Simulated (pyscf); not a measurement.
F–SiH₂–SiH₃ (SMILES F[SiH2][SiH3]) + H₂ (SMILES [H][H]) → H₃Si–SiH₃ (SMILES [SiH3][SiH3]) + HF (SMILES F), a four-centre exchange (singlet surface; F–Si, H–H broken, H–Si, F–H formed). Optimised with ωB97X-D3(BJ)/def2-SVP in PySCF. Energies in kJ/mol from the separated reactants.

Small-basis levels: PySCF, no dispersion term, spherical d functions. AM1 to PM7: differences of heats of formation from MOPAC, which are fitted to 298 K values and so differ in kind from electronic energies by zero-point and thermal terms. GFN2-xTB: tblite. Cost: rough CPU time at the saddle relative to B3LYP/6-31G*, from one job on a shared machine.

| level | barrier | reaction energy | cost |
|---|---|---|---|
| HF/3-21G | 326.4 | +121.8 | 0.07 |
| HF/6-31G* | 327.9 | +116.9 | 0.1 |
| MP2/6-31G* | (withheld) | +140.2 | 0.1 |
| PBE/6-31G* | 214.6 | +131.1 | 2 |
| B3LYP/STO-3G | 293.7 | +105.3 | 0.7 |
| B3LYP/6-31G* | 252.2 | +136.7 | 1 |
| GFN2-xTB | 280.0 | +138.4 | – |
| PM3 | (withheld) | +154.3 | – |
| PM6 | 255.9 | +235.0 | – |
| ωB97M-D3(BJ)/def2-TZVP | (withheld) | +100.8 | – |

**Question.** What belongs in the gaps?

**Answer.** 
- MP2/6-31G*, barrier: 283.5
- PM3, barrier: 453.2
- ωB97M-D3(BJ)/def2-TZVP, barrier: 230.7

Against the last row the barrier runs from -16.1 (PBE/6-31G*) to +222.4 kJ/mol (PM3). ωB97M-D3(BJ)/def2-TZVP has limits of its own. At the saddle there is also a short H–Si contact that neither side keeps. One saddle was located; it need not be the lowest between these sides.
